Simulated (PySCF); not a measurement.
**Simulated absorption spectrum**

2-pentanol, C5H12O.
SMILES: `C(CC)[C@@H](C)O`

Level of theory: TDDFT PBE0/def2-SVPD, vertical, gas phase, core orbitals frozen in the response (PySCF). Isolated species at its GFN2-xTB geometry (one conformer only). Torsions of this conformer, `[CH3:1][CH2:2][CH2:3][C@@H:4]([CH3:5])[OH:6]`: C1–C2–C3–C4 180°, C2–C3–C4–C5 176°, H–O6–C4–C3 -174°.

Computed states:

```
state  E (eV)       f
   S1    6.94  0.0091
   S2    8.03   0.012
   S3    8.15   0.020
   S4    8.17   0.044
   S5    8.29   0.056
   S6    8.73  0.0077
```

Each state is given a Gaussian of 0.4 eV full width at half maximum, with ε(max) = 2.175×10⁸ f / Δν̃ (Δν̃ the width in cm⁻¹). The width is an assumption, not a result. The curve ends short of the highest state used, and states not computed would add to its high-energy end.

**Question.** What does the envelope look like, and where are its maxima?

**Answer.** 
```
E (eV)  ε (L mol⁻¹ cm⁻¹)
  6.34                 1
  6.38                 3
  6.42                 6
  6.46                11
  6.51                25
  6.55                45
  6.59                74
  6.63               117
  6.67               175
  6.71               247
  6.75               330
  6.80               438
  6.84               517
  6.88               577
  6.92               609
  6.96               608
  7.00               575
  7.05               495
  7.09               413
  7.13               326
  7.17               243
  7.21               172
  7.25               115
  7.29                73
  7.34                38
  7.38                22
  7.42                13
  7.46                 9
  7.50                11
  7.54                18
  7.59                42
  7.63                81
  7.67               149
  7.71               263
  7.75               444
  7.79               718
  7.83              1111
  7.88              1805
  7.92              2535
  7.96              3409
  8.00              4391
  8.04              5416
  8.08              6394
  8.13              7397
```

Maxima: 179 nm (6.94 eV), ε about 610, made up of S1 (100%) (ε in L mol⁻¹ cm⁻¹; maxima over ε = 5, shares over 10%). At its high-energy end, 8.13 eV, the curve is still rising (ε about 7400, from S3, S4 and S5).

**Question.** What would ε be at 6.94 eV, the highest of these maxima, with half the width (0.2 eV)?

**Answer.** About 1230 L mol⁻¹ cm⁻¹ against 613, a factor of about 2.00; a lone state at its own centre would give exactly 2.

**Question.** On this curve, what absorbance would a 10⁻³ mol/L sample give at 193 nm over a 1 cm path?

**Answer.** 193 nm is 6.424 eV, where ε is about 6.2 L mol⁻¹ cm⁻¹, so A = ε c l ≈ 0.0062 (Beer–Lambert, with the gas-phase spectrum and the assumed width).

**Question.** Coming from long wavelengths, where does ε first pass 100 L mol⁻¹ cm⁻¹?

**Answer.** At about 187 nm (6.62 eV), 0.32 eV below S1.

Without π bonds the low states may be Rydberg-like; a valence basis with one diffuse set may place them up to an eV too high.

Timing: the TDDFT PBE0/def2-SVPD run behind this (18 atoms in its input) took 29 s of wall time on one thread of Arm Neoverse V2, with a peak memory of 0.88 GiB. The host was shared with other jobs.
